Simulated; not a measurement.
**One shape, several levels: PO2 (phosphorus dioxide)**

Aim: a comparison of 3 runs (UBHLYP/STO-3G, UPBE/STO-3G, UCCSDT/STO-3G) of PO2 (phosphorus dioxide). 

Program for the calculation: unnamed code.

41 further runs of the same task are left out: 9 that didn't finish, 32 set aside as unsound or not needed.

## (1) The molecule

The species is PO2 (3 atoms), meant as a doublet with charge 0. As SMILES, `[O]P=O`. The P2–O1 distance was set to 1.830 Å, away from the relaxed value.

Bond lengths: O1–P2 1.830 Å, P2–O3 1.464 Å. Angles: O1–P2–O3 123.4°.

## (2) A single-point energy at UBHLYP/STO-3G (run 1)

File job.yaml:

```yaml
crystal:
  periodic: [false, false, false]
  atoms:
    - {symbol: O, position_ang: [0.515647, 1.513668, 0.450138]}
    - {symbol: P, position_ang: [-0.403940, 0.077030, -0.212130]}
    - {symbol: O, position_ang: [0.072230, -1.303340, -0.105540]}
basis:
  gaussian: {orbitals: STO-3G}
magnetization: {spin_polarized: true, initial_magnetization: 1}
hamiltonian: {xc: {name: BHLYP}}
accuracy: high
```

The run is started by

```sh
$ dft run job.yaml --threads 1 --pin off --max-ram 2610MiB --events-out events.jsonl --progress --plain --runs-dir runs
```

Log:

```text
Warning: RAYON_NUM_THREADS=1 ignored (pool sized by the plan → 1); use --threads N
Functional definition: BHLYP
  name "BHLYP"
  parameter a = 0.5
  exchange = (1 - a)*b88_x + a*exact_x
  correlation = lyp_c
334 factors; integrals over basis functions are off by at most 2.7e-8 eV
mean field evaluation 1: about -13205.1085 eV, gradient 3.3e1 eV
mean field evaluation 2: about -13150.8411 eV, gradient 8.8e1 eV
mean field evaluation 4: about -13214.4785 eV, gradient 3.5e0 eV
mean field evaluation 8: about -13215.3775 eV, gradient 8.8e-1 eV
mean field evaluation 16: about -13215.4879 eV, gradient 3.9e-2 eV
mean field evaluation 32: about -13215.4882 eV, gradient 2.8e-7 eV
mean field -13215.48821290 eV, -485.6602340445 hartree, gradient 5.9e-8 eV, S^2 0.782724; 4 other end points of the search recorded, 0 dependent functions left out
reference -13215.48822586 eV, -485.6602345206 hartree; 16, 15 occupied and 3, 4 virtual orbitals, 334 factors
Total energy: -13215.48822586 eV, -485.6602345206 hartree
```

Run time: 2.1 s. Hardware: 1 thread of Arm Neoverse V2, shared host; peak memory 0.11 GiB.

## (3) The energy at UPBE/STO-3G (run 2)

File run.yaml:

```yaml
basis:
  gaussian: {orbitals: STO-3G}
crystal:
  periodic: [false, false, false]
  atoms:
    - {symbol: O, position_ang: [0.515647, 1.513668, 0.450138]}
    - {symbol: P, position_ang: [-0.403940, 0.077030, -0.212130]}
    - {symbol: O, position_ang: [0.072230, -1.303340, -0.105540]}
magnetization: {spin_polarized: true, initial_magnetization: 1}
hamiltonian: {xc: pbe}
accuracy: high
```

The run is started by

```sh
$ dft run run.yaml --threads 1 --pin off --max-ram 2610MiB --events-out events.jsonl --progress --plain --runs-dir runs
```

Log:

```text
Warning: RAYON_NUM_THREADS=1 ignored (pool sized by the plan → 1); use --threads N
Functional definition: PBE
  name "PBE"
  parameter kappa = 0.804
  parameter beta = 0.06672455060314922
  exchange = pbe_x(kappa = kappa, mu = beta*pi^2/3)
  correlation = pbe_c(beta = beta)
334 factors; integrals over basis functions are off by at most 2.7e-8 eV
mean field evaluation 1: about -13199.9937 eV, gradient 3.3e1 eV
mean field evaluation 2: about -13075.3167 eV, gradient 1.1e2 eV
mean field evaluation 4: about -13199.1294 eV, gradient 4.3e1 eV
mean field evaluation 8: about -13209.2665 eV, gradient 1.0e-1 eV
mean field evaluation 16: about -13208.1663 eV, gradient 2.4e0 eV
mean field evaluation 32: about -13208.3644 eV, gradient 7.2e-1 eV
mean field -13209.26668371 eV, -485.4315970639 hartree, gradient 3.7e-8 eV, S^2 0.762112; 6 other end points of the search recorded, 0 dependent functions left out
reference -13209.26668475 eV, -485.4315971020 hartree; 16, 15 occupied and 3, 4 virtual orbitals, 334 factors
Total energy: -13209.26668475 eV, -485.4315971020 hartree
```

Run time: 2.5 s. Hardware: 1 thread of Arm Neoverse V2, shared host; peak memory 0.11 GiB.

## (4) The energy at UCCSDT/STO-3G (run 3)

File run.yaml:

```yaml
crystal:
  periodic: [false, false, false]
  atoms:
    - {symbol: O, position_ang: [0.515647, 1.513668, 0.450138]}
    - {symbol: P, position_ang: [-0.403940, 0.077030, -0.212130]}
    - {symbol: O, position_ang: [0.072230, -1.303340, -0.105540]}
basis:
  gaussian:
    orbitals: STO-3G
magnetization:
  spin_polarized: true
  initial_magnetization: 1
correlation:
  method: ccsdt
  frozen_orbitals: {O: 1, P: 5}
accuracy: high
scf:
  omitted_lower_state_checks: [cluster_reference, increment]
```

The run is started by

```sh
$ dft run run.yaml --threads 1 --pin off --max-ram 2610MiB --events-out events.jsonl --progress --plain --runs-dir runs
```

Log:

```text
Warning: RAYON_NUM_THREADS=1 ignored (pool sized by the plan → 1); use --threads N
[... 20 lines left out ...]
7 core orbitals not correlated: weight in the atoms' cores, before any rotation towards them, 1.000 or more for the frozen orbitals, at most 0.000 for the correlated occupied ones
[... 58 lines left out ...]
Total energy: -13187.77511027 eV, -484.6417963075 hartree
Checks for a lower state left out: cluster_reference, increment
```

It took 2 s on 1 thread of Arm Neoverse V2, shared host.

## (5) Overview of the runs

```csv
run,level,frozen core orbitals,energy (Eh),⟨S²⟩,wall time
1,UBHLYP/STO-3G,–,-485.660235,0.783,2.1 s
2,UPBE/STO-3G,–,-485.431597,0.762,2.5 s
3,UCCSDT/STO-3G,7,-484.641796,1.389,2 s
```

## (6) Outcome

| quantity | value |
| --- | --- |
| run 3: total energy | -484.64180 Eh |
| run 3: correlation energy (7 core orbitals frozen) | -139.1 mEh |
| run 3: ⟨S²⟩ of the reference determinant | 1.389 |
| run 3: T1 diagnostic | 0.075 |

**Reading.** Totals of different functionals can't be ranked against each other. In runs 1, 2, 3 the basis is minimal, so the values are rough. Spin contamination of the reference: run 3 ⟨S²⟩ = 1.39. Where it is this large, the reference is a mixture of spin states, and values that rest on it are in doubt. All runs together took 6.7 s, the longest 2.5 s.
